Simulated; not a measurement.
Two isomers of C4H5F: A = `CC1C=C1F`, B = `FC1C=CC1`.

Gas-phase electronic energies from the program, PBE0-D4/def2-TZVP geometries. CBS: MP2 limit from def2 TZ/QZ plus the TZ coupled-cluster correction, frozen cores. DFT in def2-TZVPP. B3LYP here is the variant with VWN-RPA as its local correlation; programs differ in this.

**Question.** Which is lower in electronic energy at CCSD(T)/CBS, and by how much? (Best estimate.)

**Answer.** The calculation gave: B, by 29.5 kcal/mol.

**Question.** Give E(B) − E(A) in kcal/mol with PBE-D4, MP2/def2-TZVPP, CCSD(T)/def2-SVP, B2PLYP, r2SCAN-D4, CCSD(T)/def2-TZVPP, B3LYP-D4. (Estimate.)

**Answer.** The calculation gave: PBE-D4 -25.5, MP2/def2-TZVPP -27.7, CCSD(T)/def2-SVP -26.2, B2PLYP -27.5, r2SCAN-D4 -26.4, CCSD(T)/def2-TZVPP -29.0, B3LYP-D4 -27.2. None reverses the order clearly.

**Question.** Does the order hold for the free energy at 298.15 K (harmonic terms from PBE0-D4)? (Best estimate.)

**Answer.** The calculation gave: Yes: G(B) − G(A) = -27.6 kcal/mol.

Largest T1 diagnostic: 0.011.

From r2SCAN to r2SCAN0 (25 % exact exchange), in def2-TZVPP and without D4, E(B) − E(A) moves by −1.2 kcal/mol. At CCSD(T), def2-SVP lies +3.3 kcal/mol from the extrapolated value and def2-TZVPP +0.5 kcal/mol.

Wall-clock times of runs on species here (10 atoms): PBE0-D4/def2-TZVPP single point (2 runs), 3.2 to 3.7 s each; PBE0-D4/def2-TZVP vibrational analysis (2 runs), 2.9 to 3.6 min each. They ran on 2 threads of Arm Neoverse V1 (where recorded). Some hosts were shared with other jobs. The program was a development build.
